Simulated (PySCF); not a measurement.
Rock-salt MgS: correlation energy from several methods in one and the same small orbital space (PySCF; 2 atoms at the zone centre, 8 electrons in 17 orbitals, empty ones MP2 natural orbitals of a TZ basis, lattice constant set to 6.76429 Å). Its volume lies 120 % above that of the crystal's usual cell. It tests the methods against each other and lies far from the crystal's limit.

Full CI gives -2.3501 eV per atom.

Q: What share of it do MP2, CCSD, CCSD(T), CCSDT, CCSDT(Q), CCSDTQ recover?

A: MP2 79.0 %; CCSD 96.3 %; CCSD(T) 98.5 %; CCSDT 99.3 %; CCSDT(Q) 99.8 %; CCSDTQ 99.9 %.

```json
[
 {"method": "MP2", "E_corr (eV per atom)": "-1.8567", "share of full CI (%)": "79.0", "error (meV)": "493"},
 {"method": "CCSD", "E_corr (eV per atom)": "-2.2642", "share of full CI (%)": "96.3", "error (meV)": "86"},
 {"method": "CCSD(T)", "E_corr (eV per atom)": "-2.3153", "share of full CI (%)": "98.5", "error (meV)": "35"},
 {"method": "CCSDT", "E_corr (eV per atom)": "-2.3335", "share of full CI (%)": "99.3", "error (meV)": "17"},
 {"method": "CCSDT(Q)", "E_corr (eV per atom)": "-2.3450", "share of full CI (%)": "99.8", "error (meV)": "5"},
 {"method": "CCSDTQ", "E_corr (eV per atom)": "-2.3488", "share of full CI (%)": "99.9", "error (meV)": "1"},
 {"method": "full CI", "E_corr (eV per atom)": "-2.3501", "share of full CI (%)": "100.0", "error (meV)": "0"}
]
```

The Hartree–Fock determinant has a weight of 0.82 in the full CI state.

MP2, (T) and (Q) use filled levels shifted down by the Madelung term, which in so small a cell is a large part of the gap, so these rows hang on it.
